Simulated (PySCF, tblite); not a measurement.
# C₂H₂: protonation, part 2 of 2

tblite 0.8.0 and PySCF 2.14.0. Atoms count from 0.

## Step 17: Single point (C2H3+): B97-2/jun-cc-pV(T+d)Z in N,N-dimethylformamide

Geometry: PBE0-D3(BJ)/def2-SVP.

The job: settings as JSON, then the geometry in Å.

```
{"job": {"kind": "sp", "xc": "B97-2", "basis": "jun-cc-pV(T+d)Z", "grid": 2, "solvent": "N,N-dimethylformamide"}, "charge": 1, "multiplicity": 1}
C     -0.629055    -0.245602    -0.069275
C      0.595887    -0.053946     0.163799
H     -1.240536     0.510542    -0.610004
H      1.658581     0.112370     0.366547
H     -1.140707    -1.177922     0.258043
```

What it wrote:

```text
final grid: 38536 points
cycle   1  E = -77.6959722056  dE = -1.629e-04  |g| = 7.134e-03  |ddm| = 4.887e-02
cycle   2  E = -77.6959532665  dE =  1.894e-05  |g| = 1.127e-02  |ddm| = 1.161e-02
cycle   3  E = -77.6959860761  dE = -3.281e-05  |g| = 8.297e-04  |ddm| = 5.641e-03
cycle   4  E = -77.6959862379  dE = -1.618e-07  |g| = 3.474e-04  |ddm| = 7.941e-04
cycle   5  E = -77.6959862701  dE = -3.221e-08  |g| = 2.932e-05  |ddm| = 2.305e-04
cycle   6  E = -77.6959862704  dE = -2.799e-10  |g| = 2.001e-06  |ddm| = 3.728e-05
converged SCF energy = -77.6959862704
```

It took 0.5 s on 1 thread of AMD EPYC 9R45, shared host.

## Step 18: Protonation: B97-2/jun-cc-pV(T+d)Z

This step combines the energies above: geometries from PBE0-D3(BJ)/def2-SVP, zero-point and thermal terms from PBE0-D3(BJ)/def2-SVP.

The job: settings as JSON, then the geometry in Å.

```
{"job": {"kind": "pa", "geom": {"xc": "PBE0", "basis": "def2-SVP", "d3": "d3bj", "grid": 1}, "hess": 1, "level": {"xc": "B97-2", "basis": "jun-cc-pV(T+d)Z", "solvents": ["N,N-dimethylformamide"]}}, "charge": 0, "multiplicity": 1}
C     -0.562486     0.078386    -0.204388
C      0.572731    -0.073593     0.181555
H     -1.572156     0.214002    -0.547709
H      1.582407    -0.209248     0.524839
```

Output (the driver's rows laid out field by field):

```text
protonation site by site, B97-2/jun-cc-pV(T+d)Z // PBE0-D3(BJ)/def2-SVP

row 1
  formula                 C2H3
  charge                  1
  multiplicity            1
  smiles                  [CH+]=C
  kept                    yes
  pieces                  1
  point_group             C2v
  atom                    0
  element                 C
  electronic              673.52
  enthalpy                658.65
  free_energy             634.89
  solution                N,N-dimethylformamide 913.97
  share_gas               1.0
  share_solution          N,N-dimethylformamide 1.0
```

Wall time 1.9 s (1 thread of AMD EPYC 9R45, shared host).

Energy given off on adding a proton (kJ/mol, gas phase, 298 K for the thermal columns):

```tsv
site	product	electronic	enthalpy	free energy
C0	[CH+]=C	673.5	658.6	634.9
```

Free energies in a continuum (kJ/mol, same sign; the bare proton is left unsolvated, so these are no solution acidities or basicities): N,N-dimethylformamide: C0 914.0.

## Step 19: Single point (C2H2): PBE0-D3(BJ)/ma-def2-SVP

Geometry: PBE0-D3(BJ)/def2-SVP.

The job: settings as JSON, then the geometry in Å.

```
{"job": {"kind": "sp", "xc": "PBE0", "basis": "ma-def2-SVP", "d3": "d3bj", "grid": 2, "scf": {"guess": "1e", "max_cycle": 100, "fallback": true}}, "charge": 0, "multiplicity": 1}
C     -0.562486     0.078386    -0.204388
C      0.572731    -0.073593     0.181555
H     -1.572156     0.214002    -0.547709
H      1.582407    -0.209248     0.524839
```

What it wrote:

```text
final grid: 33160 points
cycle   1  E = -67.1732238897  dE = -8.368e-01  |g| = 2.806e+00  |ddm| = 2.458e+03
cycle   2  E = -74.2461063832  dE = -7.073e+00  |g| = 2.719e+00  |ddm| = 2.473e+03
cycle   3  E = -76.6633918392  dE = -2.417e+00  |g| = 1.210e+00  |ddm| = 4.805e+00
cycle   4  E = -77.0901043724  dE = -4.267e-01  |g| = 5.113e-01  |ddm| = 1.091e+00
cycle   5  E = -77.1714438352  dE = -8.134e-02  |g| = 3.315e-02  |ddm| = 6.031e-01
cycle   6  E = -77.1717670609  dE = -3.232e-04  |g| = 1.392e-02  |ddm| = 1.342e-01
cycle   7  E = -77.1718235597  dE = -5.650e-05  |g| = 1.053e-03  |ddm| = 1.685e-02
cycle   8  E = -77.1718234790  dE =  8.068e-08  |g| = 1.198e-03  |ddm| = 1.744e-03
cycle   9  E = -77.1718238564  dE = -3.773e-07  |g| = 4.259e-05  |ddm| = 9.316e-04
cycle  10  E = -77.1718238569  dE = -5.526e-10  |g| = 1.298e-06  |ddm| = 5.425e-05
converged SCF energy = -77.1718238569
```

Wall time 0.21 s (1 thread of AMD EPYC 9R45, shared host).

## Step 20: Single point (C₂H₃+): PBE0-D3(BJ)/ma-def2-SVP

Geometry: PBE0-D3(BJ)/def2-SVP.

The job: settings as JSON, then the geometry in Å.

```
{"job": {"kind": "sp", "xc": "PBE0", "basis": "ma-def2-SVP", "d3": "d3bj", "grid": 2, "scf": {"guess": "1e", "max_cycle": 100, "fallback": true}}, "charge": 1, "multiplicity": 1}
C     -0.629055    -0.245602    -0.069275
C      0.595887    -0.053946     0.163799
H     -1.240536     0.510542    -0.610004
H      1.658581     0.112370     0.366547
H     -1.140707    -1.177922     0.258043
```

What it wrote:

```text
final grid: 38536 points
cycle   1  E = -65.9554385070  dE =  7.992e-01  |g| = 3.882e+00  |ddm| = 2.929e+01
cycle   2  E = -68.3189902066  dE = -2.364e+00  |g| = 4.413e+00  |ddm| = 2.186e+01
cycle   3  E = -76.9328963355  dE = -8.614e+00  |g| = 1.231e+00  |ddm| = 8.198e+00
cycle   4  E = -77.2565493810  dE = -3.237e-01  |g| = 6.914e-01  |ddm| = 2.617e+00
cycle   5  E = -77.4150802659  dE = -1.585e-01  |g| = 1.593e-01  |ddm| = 9.606e-01
cycle   6  E = -77.4225766577  dE = -7.496e-03  |g| = 1.125e-02  |ddm| = 1.939e-01
cycle   7  E = -77.4226262092  dE = -4.955e-05  |g| = 4.342e-03  |ddm| = 1.846e-02
cycle   8  E = -77.4226316207  dE = -5.412e-06  |g| = 1.021e-03  |ddm| = 4.701e-03
cycle   9  E = -77.4226319850  dE = -3.643e-07  |g| = 8.084e-05  |ddm| = 9.760e-04
cycle  10  E = -77.4226319870  dE = -2.027e-09  |g| = 1.626e-05  |ddm| = 1.053e-04
converged SCF energy = -77.4226319870
```

Run time: 0.27 s. Hardware: 1 thread of AMD EPYC 9R45, shared host.

## Step 21: Protonation: PBE0-D3(BJ)/ma-def2-SVP

This step combines the energies above: geometries from PBE0-D3(BJ)/def2-SVP, zero-point and thermal terms from PBE0-D3(BJ)/def2-SVP.

The job: settings as JSON, then the geometry in Å.

```
{"job": {"kind": "pa", "geom": {"xc": "PBE0", "basis": "def2-SVP", "d3": "d3bj", "grid": 1}, "hess": 1, "level": {"xc": "PBE0", "basis": "ma-def2-SVP", "d3": "d3bj", "scf": {"guess": "1e", "max_cycle": 100, "fallback": true}}}, "charge": 0, "multiplicity": 1}
C     -0.562486     0.078386    -0.204388
C      0.572731    -0.073593     0.181555
H     -1.572156     0.214002    -0.547709
H      1.582407    -0.209248     0.524839
```

Output (the driver's rows laid out field by field):

```text
protonation site by site, PBE0-D3(BJ)/ma-def2-SVP // PBE0-D3(BJ)/def2-SVP

row 1
  formula                 C2H3
  charge                  1
  multiplicity            1
  smiles                  [CH+]=C
  kept                    yes
  pieces                  1
  point_group             C2v
  atom                    0
  element                 C
  electronic              658.5
  enthalpy                643.62
  free_energy             619.87
  share_gas               1.0
```

Wall time 0.54 s (1 thread of AMD EPYC 9R45, shared host).

Energy given off on adding a proton (kJ/mol, gas phase, 298 K for the thermal columns):

```tsv
site	product	electronic	enthalpy	free energy
C0	[CH+]=C	658.5	643.6	619.9
```

## Step 22: Results

The summary covers parts 1 to 2.

| quantity | value |
| --- | --- |
| strongest single infrared mode (GFN2-xTB) | 848 cm⁻¹, 37 km/mol |
| zero-point energy (GFN2-xTB) | 16.6 kcal/mol |
| point group | Dinfh |
| rotational constants (main isotopes) | 34.98, 34.98 GHz |
| surface potential, least and greatest | -0.80 V and 1.83 V |
| proton affinity (−ΔH), C0 (wB97X-D3(BJ)/def2-TZVP) | 655.3 kJ/mol |
| proton affinity (−ΔH), C0 (M06-L/pcseg-1) | 645.2 kJ/mol |
| proton affinity (−ΔH), C0 (B97-2/jun-cc-pV(T+d)Z) | 658.6 kJ/mol |
| proton affinity (−ΔH), C0 (PBE0-D3(BJ)/ma-def2-SVP) | 643.6 kJ/mol |

In words: No mode is imaginary among the 7: a minimum at this level. Unscaled tight-binding wavenumbers are off by several per cent, some by more. Its intensities can rank the bands wrongly. Over 2 steps the energy fell by 0.039 eV; of the close pairs, C1–H3 changed most, 1.050 to 1.075 Å (PBE0/def2-SVP). The proton affinity (−ΔH) at C0 is 655.3 kJ/mol at wB97X-D3(BJ)/def2-TZVP; zero-point and thermal terms move it by -14.8 kJ/mol from the electronic value.
